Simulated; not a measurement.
# Rock-salt YN

Method: PBE (plane waves, PAW).

Settings: plane-wave cutoff 500 eV, 10×14×1 k mesh (along the axes of the cell as run), Fermi–Dirac smearing 0.05 eV, scalar-relativistic PAW data made under PBE.

Cell: relaxed at this level.

```
Property                              Value
--------------------------------  ---------
surface energy of the (110) face  2.13 J/m²
work function of the (110) face     2.63 eV
```

The slab of 16 atoms is relaxed and unreconstructed.

Computed values are for the static lattice.
